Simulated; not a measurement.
Input file for the program: R-wB97X-V/def2-TZVPPD on CH4 (SMILES C) with ghost functions, monomers drawn apart or pushed together. Files ending in .json are basis or fitting sets from the Basis Set Exchange.

Input:
```yaml
crystal:
  periodic: [false, false, false]
  atoms:
    - {symbol: C, position_ang: [-0.02306616, 0.00422561, -0.17709725]}
    - {symbol: H, position_ang: [-0.03907513, 0.12355951, -1.25930005]}
    - {symbol: H, position_ang: [0.86418262, -0.56111658, 0.10647399]}
    - {symbol: H, position_ang: [0.00303375, 0.98590100, 0.29381095]}
    - {symbol: H, position_ang: [-0.92088547, -0.52784440, 0.13624174]}
basis:
  gaussian:
    orbitals: def2-TZVPPD.json
    ghost_atoms:
      - {symbol: O, position_ang: [-1.17206476, 0.41442328, 3.84543833]}
      - {symbol: S, position_ang: [0.03071558, -0.36973750, 3.76094750]}
      - {symbol: O, position_ang: [1.30148193, 0.30284681, 3.79974609]}
hamiltonian:
  xc: {name: wB97X-V}
scf: {lower_state_search: off}
```

Output:

```
WARN dft: RAYON_NUM_THREADS=1 ignored (pool sized by the plan → 1); use --threads N
Functional definition: wB97X-V
these checks for a lower state are left out or cut short: stability, starts, cluster_reference, orbital_swaps, neighbouring_geometries, increment
integrals: 0.19 GiB planned
1089 factors; their error is unknown
integrals: 0.22 GiB planned
308 factors; integrals over basis functions are off by at most 3.9e-5 eV
mean field: 1.30 GiB planned
mean field evaluation 1: about -1100.5135 eV, gradient 3.1e1 eV
mean field evaluation 2: about -1101.6133 eV, gradient 2.0e1 eV
mean field evaluation 4: about -1102.5180 eV, gradient 1.2e-1 eV
mean field evaluation 8: about -1102.5114 eV, gradient 4.2e-2 eV
mean field -1102.51138631 eV, -40.5165461378 hartree, gradient 1.9e-6 eV, S^2 0.000000; 0 other end points of the search recorded, 0 dependent functions left out
reference -1102.51138481 eV, -40.5165460827 hartree; 5, 5 occupied and 231, 231 virtual orbitals, 1089 factors
Total energy: -1102.51138481 eV, -40.5165460827 hartree
Checks for a lower state left out: stability, starts, cluster_reference, orbital_swaps, neighbouring_geometries, increment
```

The run converged.

Cost: roughly 3 core-seconds.
